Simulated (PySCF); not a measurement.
**The electron affinity along the alkali metals**

Calculated with PySCF 2.14 from differences of total energies of unrestricted determinants, without spin-orbit coupling. Values in eV. The last column holds reference values (measured affinities from photodetachment; the arrow runs from anion to atom). Unmarked ones compare directly (S terms, centres of terms, or small fine structure); those marked * lie between the lowest fine-structure levels and include a spin-orbit shift.

```
                            element       configurations    LDA    PBE  MP2 (valence)  SCS-MP2 (valence)  CCSD (valence)  CCSDT (valence)  reference
 Li (aug-cc-pVTZ-DK, spin-free X2C)  [He] 2s2 → [He] 2s1  0.588  0.511          0.348              0.443           0.614            0.614      0.618
 K (aug-cc-pVTZ-X2C, spin-free X2C)  [Ar] 4s2 → [Ar] 4s1  0.587  0.523          0.288              0.364           0.484            0.484      0.501
Rb (aug-cc-pVTZ-X2C, spin-free X2C)  [Kr] 5s2 → [Kr] 5s1  0.578  0.507          0.285              0.357           0.467            0.467      0.486
Cs (aug-cc-pVTZ-X2C, spin-free X2C)  [Xe] 6s2 → [Xe] 6s1  0.565  0.492          0.273              0.341           0.444            0.444      0.472
Fr (aug-cc-pVTZ-X2C, spin-free X2C)  [Rn] 7s2 → [Rn] 7s1  0.607  0.513          0.271              0.338           0.421            0.421        n/a
```

| method | elements | mean error (eV) | mean absolute error (eV) | largest error (eV) |
| --- | --- | --- | --- | --- |
| LDA | 4 | 0.060 | 0.075 | 0.094 |
| PBE | 4 | -0.011 | 0.043 | -0.107 |
| MP2 (valence) | 4 | -0.221 | 0.221 | -0.270 |
| SCS-MP2 (valence) | 4 | -0.143 | 0.143 | -0.175 |
| CCSD (valence) | 4 | -0.017 | 0.017 | -0.028 |
| CCSDT (valence) | 4 | -0.017 | 0.017 | -0.028 |

The highest occupied level of the anion is positive for Li⁻ at LDA, PBE; K⁻ at LDA, PBE; Rb⁻ at LDA, PBE; Cs⁻ at LDA, PBE; Fr⁻ at LDA, PBE, so there the basis helps to hold the electron.

Errors include the incompleteness of the basis and the frozen core.

"Valence" correlates the outer s and p shells and, in groups 3 to 12 and the f block, the outer d or f shell, open or full, or the next shell where the ion has no valence electron left; the wider scheme adds the next inner shell.
